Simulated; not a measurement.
A made-up structure of C₂H₂OS, closed shell:

| atom | x (Å) | y (Å) | z (Å) |
| --- | --- | --- | --- |
| C1 | 1.4934 | 0.6145 | -0.1226 |
| C2 | 0.5965 | -0.1163 | 0.1887 |
| O3 | -0.3434 | -0.9177 | 0.5864 |
| S4 | -1.7347 | -0.9718 | -0.3798 |
| H5 | 0.9466 | 0.8413 | 0.4786 |
| H6 | -2.3077 | 0.1379 | 0.1273 |

It is relaxed with PBE-D4/def2-SVP and then PBE0-D4/def2-TZVP. Atoms count as bonded within 1.22 times the sum of their covalent radii (H–H: 0.88 Å). The end point is not checked to be a true minimum.

**Question.** Does its bonding change? (A judgement: the text doesn't fix the answer.)

**Answer.** The calculation gives: Yes. Formed: none; broken: C2–H5.

Where it ends: The first stage lowers the energy by 5.72 eV in 19 steps. It ends as C₂H₂OS (C#COS):
```tsv
atom	x (Å)	y (Å)	z (Å)
C1	1.2101	0.6685	0.3000
C2	0.3750	-0.1904	0.3205
O3	-0.4987	-1.1467	0.3992
S4	-1.8535	-1.0032	-0.6088
H5	1.9587	1.4223	0.2780
H6	-2.5408	-0.1626	0.1898
```

For scale, one of the runs: PBE0-D4/def2-TZVP relaxation, 142 basis functions, launched by `dft run in.yaml --threads 2 --pin off --events-out ev --progress --plain --max-ram 4352MiB`. The run took about 17 s on 2 CPU threads of an Arm Neoverse V2 (shared host).
